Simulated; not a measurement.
Input (RPA@PBE/cc-pVTZ):

Input:
```yaml
crystal:
  periodic: [false, false, false]
  atoms:
    - {symbol: C, position_ang: [0.04224489, -0.56967492, 0.04211330]}
    - {symbol: O, position_ang: [-0.04486502, 0.78779394, -0.03501777]}
    - {symbol: H, position_ang: [1.07433732, -0.94369547, -0.01301193]}
    - {symbol: H, position_ang: [-0.49479825, -0.99234206, 0.90297455]}
    - {symbol: H, position_ang: [-0.47408828, -0.94826445, -0.86250030]}
basis:
  gaussian:
    orbitals: cc-pVTZ
hamiltonian:
  xc: pbe
magnetization: {spin_polarized: true, initial_magnetization: 1}
correlation: {method: rpa, electrons: outside_noble_gas}
```

Output:

```
Functional definition: PBE
integrals: 0.06 GiB planned
581 factors; integrals over basis functions are off by at most 1.4e-3 eV
mean field: 0.25 GiB planned
mean field evaluation 1: about -3123.9373 eV, gradient 3.1e1 eV
mean field evaluation 2: about -3123.9349 eV, gradient 3.1e1 eV
mean field evaluation 4: about -3128.0514 eV, gradient 4.0e0 eV
mean field evaluation 8: about -3128.1222 eV, gradient 4.0e-1 eV
mean field evaluation 16: about -3128.1228 eV, gradient 8.9e-5 eV
mean field evaluation 32: about -3128.0256 eV, gradient 2.0e0 eV
mean field evaluation 64: about -3127.9435 eV, gradient 1.6e-4 eV
mean field -3128.12282794 eV, -114.9563936089 hartree, gradient 1.4e-6 eV, S^2 0.752422; 6 other end points of the search recorded, 0 dependent functions left out
2 core orbitals not correlated
reference -3113.90435023 eV, -114.4338741909 hartree; 7, 6 occupied and 93, 94 virtual orbitals, 581 factors
Total energy: -3131.35484916 eV, -115.0751681981 hartree
```

It need not be the lowest isomer of its formula.
